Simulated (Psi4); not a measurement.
# [BH3]− (SMILES [BH3-]): U-wB97M-V/def2-TZVPD (sweep point 8)

Aim: the vertical ionisation energy of [BH3]− at U-wB97M-V/def2-TZVPD (sweep point 8), from 2 runs. 

Program for the calculation: Psi4 1.11.

2 further runs of the same task are left out: 2 set aside as unsound or not needed.

### Step 1. The molecule

[BH3]−: 4 atoms, total charge -1, spin state doublet. As SMILES, `[BH3-]`. The coordinates come from a GFN2-xTB relaxation.

Bond lengths: B1–H2 1.254 Å, B1–H3 1.254 Å, B1–H4 1.254 Å. Angles: H2–B1–H3 111.5°, H2–B1–H4 111.5°, H3–B1–H4 111.5°.

### Step 2. The energy at U-wB97M-V/def2-TZVPD (sweep point 8)

job.in reads:

```
memory 1.6 GB

molecule {
  -1 2
  B      0.150430    -0.037330    -0.233800
  H      0.917080     0.452560     0.628490
  H     -0.279230    -1.161080     0.118390
  H     -0.788270     0.745860    -0.513080
  units angstrom
  symmetry c1
}

set {
  reference uks
  puream true
  scf_type pk
  dft_radial_points 99
  dft_spherical_points 590
  maxiter 150
}

energy_value, wavefunction = energy('wb97m-v/def2-TZVPD', return_wfn=True)
```

Run with:

```
$ psi4 -i job.in -o job.out -n 1
```

job.out:

```text
[...]
  Running in c1 symmetry.
[...]
  Nuclear repulsion =    7.097351203864816
[...]
  Multiplicity = 2
[...]
  Nalpha       = 5
  Nbeta        = 4
[...]
    Number of basis functions: 64
[...]
   @UKS iter   1:   -26.44910623211972   -5.43793e-01   5.98670e-03 DIIS/ADIIS
[...]
   @UKS iter   9:   -26.56766225890488   -1.14682e-07   3.72326e-07 DIIS
[...]
   @S^2 Observed:                7.517483431E-01
[...]
    Orbital Energies [Eh]
    ---------------------
    Alpha Occupied:
       1A     -6.636033     2A     -0.363133     3A     -0.175872
       4A     -0.175740     5A     -0.007116
    Alpha Virtual:
       6A      0.171794     7A      0.284510     8A      0.284538
       9A      0.297523    10A      0.297528    11A      0.310829
      12A      0.318164    13A      0.318183    14A      0.332293
      15A      0.405305    16A      0.468947    17A      0.469024
      18A      0.472579    19A      0.513731    20A      0.520915
      21A      0.520936    22A      0.545410    23A      0.545436
      24A      0.549376    25A      0.636218    26A      0.637050
[...]
  @UKS Final Energy:   -26.56766225890488
   => Energetics <=
    Nuclear Repulsion Energy =              7.0973512038648163
    One-Electron Energy =                 -50.5954502796857071
    Two-Electron Energy =                  20.2861679268405268
    DFT Exchange-Correlation Energy =      -3.3922037433974159
    Empirical Dispersion Energy =           0.0000000000000000
    VV10 Nonlocal Energy =                  0.0364726334728986
    Total Energy =                        -26.5676622589048819
[...]
 Multipole Moments:
 ------------------------------------------------------------------------------------
     Multipole            Electronic (a.u.)      Nuclear  (a.u.)        Total (a.u.)
 ------------------------------------------------------------------------------------
 L = 1.  Multiply by 2.5417464519 to convert [e a0] to [Debye]
 Dipole X            :          0.2766971           -0.4837598           -0.2070627
 Dipole Y            :         -0.0685503            0.1200576            0.0515073
 Dipole Z            :         -0.4283903            0.7518775            0.3234872
 Magnitude           :                                                    0.3875203
[...]
```

Run time: 28 s. Hardware: 1 thread of Intel Xeon 6975P-C (Granite Rapids), shared host; peak memory 0.8 GiB.

### Step 3. Singlet neutral BH3

calc.inp reads:

```
memory 1.6 GB

molecule {
  B      0.150430    -0.037330    -0.233800
  H      0.917080     0.452560     0.628490
  H     -0.279230    -1.161080     0.118390
  H     -0.788270     0.745860    -0.513080
  symmetry c1
}

set puream true
set scf_type pk
set dft_radial_points 99
set dft_spherical_points 590

result = energy('wb97m-v/def2-TZVPD')
```

Run with:

```
$ psi4 calc.inp calc.out -n 1
```

calc.out:

```text
[...]
  Running in c1 symmetry.
[...]
  Nuclear repulsion =    7.097351203864816
[...]
  Multiplicity = 1
[...]
  Nalpha       = 4
  Nbeta        = 4
[...]
    Number of basis functions: 64
[...]
   @RKS iter   1:   -26.53261830110880   -6.27305e-01   2.53054e-03 DIIS/ADIIS
[...]
   @RKS iter   6:   -26.55085330730185   -2.82857e-07   5.51459e-07 DIIS
[...]
    Orbital Energies [Eh]
    ---------------------
    Doubly Occupied:
       1A     -6.942948     2A     -0.619554     3A     -0.434323
       4A     -0.434180
[...]
  @RKS Final Energy:   -26.55085330730185
   => Energetics <=
    Nuclear Repulsion Energy =              7.0973512038648163
    One-Electron Energy =                 -48.4040397671576912
    Two-Electron Energy =                  18.0409864505909283
    DFT Exchange-Correlation Energy =      -3.3188713361351714
    Empirical Dispersion Energy =           0.0000000000000000
    VV10 Nonlocal Energy =                  0.0337201415352677
    Total Energy =                        -26.5508533073018462
[...]
 Multipole Moments:
 ------------------------------------------------------------------------------------
     Multipole            Electronic (a.u.)      Nuclear  (a.u.)        Total (a.u.)
 ------------------------------------------------------------------------------------
 L = 1.  Multiply by 2.5417464519 to convert [e a0] to [Debye]
 Dipole X            :          0.6426017           -0.4837598            0.1588419
 Dipole Y            :         -0.1595923            0.1200576           -0.0395347
 Dipole Z            :         -0.9986529            0.7518775           -0.2467754
 Magnitude           :                                                    0.2961281
[...]
```

It took 18 s on 1 thread of Intel Xeon 6975P-C (Granite Rapids), shared host; peak memory 0.79 GiB.

### Step 4. Outcome

Level: U-wB97M-V/def2-TZVPD (sweep point 8).

| quantity | value |
| --- | --- |
| doublet [BH3]−: total energy | -26.56766 Eh |
| doublet [BH3]−: HOMO energy (highest over α and β) | -0.19 eV |
| doublet [BH3]−: LUMO energy (lowest over α and β) | 4.62 eV |
| doublet [BH3]−: ⟨S²⟩ | 0.752 |
| singlet neutral BH3: total energy | -26.55085 Eh |
| singlet neutral BH3: dipole moment | 0.75 D |
| singlet neutral BH3: HOMO energy | -11.81 eV |
| singlet neutral BH3: LUMO energy | -0.74 eV |
| singlet neutral BH3: HOMO–LUMO gap | 11.08 eV |
| vertical detachment energy (to the singlet neutral) | 0.457 eV |

In words: The vertical ionisation energy comes to 0.46 eV (44.1 kJ/mol). 
